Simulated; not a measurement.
A nudged elastic band was laid between two geometries of CH4AlCl + H (8 atoms, charge 0, multiplicity 2).

Level of theory: UKS PBE0-D4/6-31G*.

```yaml
movable_images: 7
climbing_image: yes
spring: 5.0 eV/Å²
optimiser: quadratic models (default)
start_path: through a guess of the saddle point
force_threshold: 0.05 eV/Å
iteration_limit: 54
end_points: relaxed
```

Initial state:

```xyz
8
Properties=species:S:1:pos:R:3
Al 0.022 0.007 -0.179
H -0.155 -0.012 1.397
C 1.713 0.012 -1.140
H 2.067 -1.017 -1.293
H 1.618 0.470 -2.130
H 2.496 0.540 -0.584
Cl -1.778 0.012 -1.293
H -0.128 -0.014 4.192
```

Final state:

```xyz
8
Properties=species:S:1:pos:R:3
Al 0.018 0.014 -0.431
H -0.275 0.100 3.146
C 1.769 0.016 -1.341
H 1.933 -0.963 -1.811
H 1.765 0.773 -2.136
H 2.599 0.221 -0.659
Cl -1.685 -0.262 -1.689
H -0.270 0.101 3.891
```

Q: Which bonds break or form, and what moves?

A: Bonds broken: Al1–H2. Bonds formed: H2–H8. CH4AlCl + H becomes CH3AlCl + H2.

Q: Give the energies along the band, and the barrier.

A: The forces met the threshold. The highest image is number 2 of 0 to 8, 0.062 eV above the first end and 1.009 eV above the last; the last end lies 0.948 eV below the first. A vibrational analysis at the climbing image gives one clearly imaginary mode, 568i cm⁻¹, and a faint second one (24i cm⁻¹) that may be numerical noise or a soft torsion: probably a first-order saddle point.

```csv
image,path coordinate (Å),energy (eV),Al1–H2 (Å),H2–H8 (Å)
0,0.00,0.000,1.59,2.79
1,0.59,0.013,1.59,2.19
2,1.18,0.062,1.63,1.51
3,1.64,-0.530,2.05,0.88
4,2.10,-0.832,2.48,0.76
5,2.55,-0.913,2.85,0.75
6,3.01,-0.941,3.20,0.75
7,3.47,-0.947,3.51,0.74
8,3.93,-0.948,3.59,0.74
```

Q: What is the geometry of the highest image?

A: 
```xyz
8
Properties=species:S:1:pos:R:3:forces:R:3
Al 0.031 0.002 -0.010 0.00 0.00 0.03
H -0.086 -0.003 1.619 0.01 0.00 -0.03
C 1.696 0.011 -1.023 0.00 0.01 0.00
H 2.016 -1.016 -1.242 0.00 -0.01 0.00
H 1.585 0.527 -1.982 0.00 0.00 0.00
H 2.506 0.489 -0.460 0.00 0.00 0.00
Cl -1.807 -0.028 -1.058 0.00 0.00 0.00
H -0.085 0.017 3.125 -0.01 0.00 0.00
```

Time of the run: 3.4 min on 1 thread of Arm Neoverse V2, on a shared host, peak memory 0.16 GiB.
